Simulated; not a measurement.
System: K2Sn3Sb2S10 (P2₁/c, No. 14; structure from a computed entry, relaxed beforehand with PBEsol). Method: PBEsol (PAW).

Input file:

Input:
```yaml
crystal:
  lattice:
    - [6.6925432935, 0.0, 0.0622909023]
    - [0.0, 13.045348623, 0.0]
    - [-5.2180083862, 0.0, 10.3213134316]
  atoms:
    - { symbol: K, position: [0.5714687025, 0.3264811428, 0.179270262] }
    - { symbol: K, position: [0.4285312975, 0.6735188572, 0.820729738] }
    - { symbol: K, position: [0.4285312975, 0.8264811428, 0.320729738] }
    - { symbol: K, position: [0.5714687025, 0.1735188572, 0.679270262] }
    - { symbol: Sn, position: [0.5, 0.0, 0.0] }
    - { symbol: Sn, position: [0.5, 0.5, 0.5] }
    - { symbol: Sn, position: [0.8873636891, 0.0508902986, 0.3404385033] }
    - { symbol: Sn, position: [0.1126363109, 0.9491097014, 0.6595614967] }
    - { symbol: Sn, position: [0.1126363109, 0.5508902986, 0.1595614967] }
    - { symbol: Sn, position: [0.8873636891, 0.4491097014, 0.8404385033] }
    - { symbol: Sb, position: [0.9973911375, 0.156668107, 0.0852281238] }
    - { symbol: Sb, position: [0.0026088625, 0.843331893, 0.9147718762] }
    - { symbol: Sb, position: [0.0026088625, 0.656668107, 0.4147718762] }
    - { symbol: Sb, position: [0.9973911375, 0.343331893, 0.5852281238] }
    - { symbol: S, position: [0.5931035041, 0.1827945499, 0.9636988425] }
    - { symbol: S, position: [0.4068964959, 0.8172054501, 0.0363011575] }
    - { symbol: S, position: [0.4068964959, 0.6827945499, 0.5363011575] }
    - { symbol: S, position: [0.5931035041, 0.3172054501, 0.4636988425] }
    - { symbol: S, position: [0.928281896, 0.9744751957, 0.1295322982] }
    - { symbol: S, position: [0.071718104, 0.0255248043, 0.8704677018] }
    - { symbol: S, position: [0.071718104, 0.4744751957, 0.3704677018] }
    - { symbol: S, position: [0.928281896, 0.5255248043, 0.6295322982] }
    - { symbol: S, position: [0.5110924547, 0.9478226855, 0.7871454681] }
    - { symbol: S, position: [0.4889075453, 0.0521773145, 0.2128545319] }
    - { symbol: S, position: [0.4889075453, 0.4478226855, 0.7128545319] }
    - { symbol: S, position: [0.5110924547, 0.5521773145, 0.2871454681] }
    - { symbol: S, position: [0.0551458973, 0.2056765298, 0.3091007623] }
    - { symbol: S, position: [0.9448541027, 0.7943234702, 0.6908992377] }
    - { symbol: S, position: [0.9448541027, 0.7056765298, 0.1908992377] }
    - { symbol: S, position: [0.0551458973, 0.2943234702, 0.8091007623] }
    - { symbol: S, position: [0.0869162245, 0.8944725089, 0.4435066553] }
    - { symbol: S, position: [0.9130837755, 0.1055274911, 0.5564933447] }
    - { symbol: S, position: [0.9130837755, 0.3944725089, 0.0564933447] }
    - { symbol: S, position: [0.0869162245, 0.6055274911, 0.9435066553] }
basis:
  ecutwfc: 520
  ecutrho_ratio: 4
  xc_grid: 2
kpoints:
  mp_grid: { grid: [6, 4, 4] }
  band_path:
    path:
      - [0.0, 0.0, 0.0]
      - [0.0, 0.5, 0.0]
      - [0.0, 0.5, 0.25]
      - [0.0, 0.5, 0.5]
      - [0.0, 0.0, 0.5]
      - [0.0, 0.0, 0.25]
      - [-0.125, 0.0, 0.125]
      - [-0.25, 0.0, 0.25]
      - [-0.375, 0.0, 0.375]
      - [-0.5, 0.0, 0.5]
      - [-0.5, 0.5, 0.5]
      - [-0.375, 0.5, 0.375]
      - [-0.25, 0.5, 0.25]
      - [-0.125, 0.5, 0.125]
      - [-0.125, 0.5, 0.0]
      - [-0.25, 0.5, 0.0]
      - [-0.375, 0.5, 0.0]
      - [-0.5, 0.5, 0.0]
      - [-0.5, 0.0, 0.0]
      - [-0.375, 0.0, 0.0]
      - [-0.25, 0.0, 0.0]
      - [-0.125, 0.0, 0.0]
    npoints: 1
hamiltonian:
  xc: pbesol
  dispersion: none
  pseudopotentials: { kind: paw }
scf:
  occupations: { method: fermi_dirac, width: 0.01 }
  convergence: { dr2_threshold: 0.0000000034 }
output:
  forces: true
  stress: true
  eigenvalues: true
  write_bands: true
```

The run printed, among other lines:

```
Crystal: 34 atoms, lattice volume = 905.359 Å³
Basis set: ecut = 520 eV, 24409 PW (Γ), exchange–correlation on 100×200×180 points (8 copies of the dense FFT grid, shifted against one another)
Bands: 184, of which v1, the nominal top of the filled ones, is band 150 counted from 1 (149 counted from 0)
Symmetry: 4 space group operations
Space group: P21/c (ITA 14), of the structure as read, at distance tolerance 9.7e-5 Å
k-points: 42 of 96
Functional: x = pbesol(κ = 0.804, μ = 0.12345679012345678), c = pbesol(β = 0.046)
SCF iter   1: F=—  HF=-85112.503699 eV  |F-HF|=—  |Δ(HF+E_count)|=         —  Δρ=4.41e-3  dr2=2.72e-1
SCF iter   2: F=—  HF=-85112.438951 eV  |F-HF|=—  |Δ(HF+E_count)|=   6.47e-2  Δρ=1.66e-3  dr2=2.80e-2
  ...
SCF iter   9: F=—  HF=-85112.434648 eV  |F-HF|=—  |Δ(HF+E_count)|=   4.33e-8  Δρ=7.76e-7  dr2=1.32e-8
SCF iter  10: F=-85112.434648 eV  HF=-85112.434648 eV  |F-HF|=1.28e-9  |Δ(HF+E_count)|=   9.11e-9  Δρ=3.63e-7  dr2=2.35e-9
SCF 1 converged in 10 iterations: F = -85112.434648 eV  dr2 = 2.35e-9
SCF converged after 10 iterations
Free energy (F): -85112.434648 eV
  ...
  atom  10  Sn     0.00326751     0.00035411    -0.00208095
  atom  11  Sb    -0.00293230     0.00098033     0.00093541
  atom  12  Sb     0.00293230    -0.00098033    -0.00093541
  atom  13  Sb     0.00293230     0.00098033    -0.00093541
  atom  14  Sb    -0.00293230    -0.00098033     0.00093541
  atom  15  S      0.00173873    -0.00018896     0.00021300
  atom  16  S     -0.00173873     0.00018896    -0.00021300
  atom  17  S     -0.00173873    -0.00018896    -0.00021300
  atom  18  S      0.00173873     0.00018896     0.00021300
  atom  19  S      0.00036385    -0.00167902    -0.00095163
  atom  20  S     -0.00036385     0.00167902     0.00095163
  atom  21  S     -0.00036385    -0.00167902     0.00095163
  atom  22  S      0.00036385     0.00167902    -0.00095163
  atom  23  S     -0.00002858     0.00003154     0.00064918
  atom  24  S      0.00002858    -0.00003154    -0.00064918
  atom  25  S      0.00002858     0.00003154    -0.00064918
  atom  26  S     -0.00002858    -0.00003154     0.00064918
  atom  27  S     -0.00042951    -0.00301170     0.00063698
  atom  28  S      0.00042951     0.00301170    -0.00063698
  atom  29  S      0.00042951    -0.00301170    -0.00063698
  atom  30  S     -0.00042951     0.00301170     0.00063698
  atom  31  S      0.00164059     0.00202292    -0.00112650
  atom  32  S     -0.00164059    -0.00202292     0.00112650
  atom  33  S     -0.00164059     0.00202292     0.00112650
  atom  34  S      0.00164059    -0.00202292    -0.00112650
--- Stress (GPa, compression-positive) ---
        0.000583       0.000000       0.000299
        0.000000      -0.007461       0.000000
        0.000299       0.000000      -0.004599
  P = ⅓ Tr σ = -0.0038 GPa (-0.038 kbar)
```

The PAW data were made under PBE.
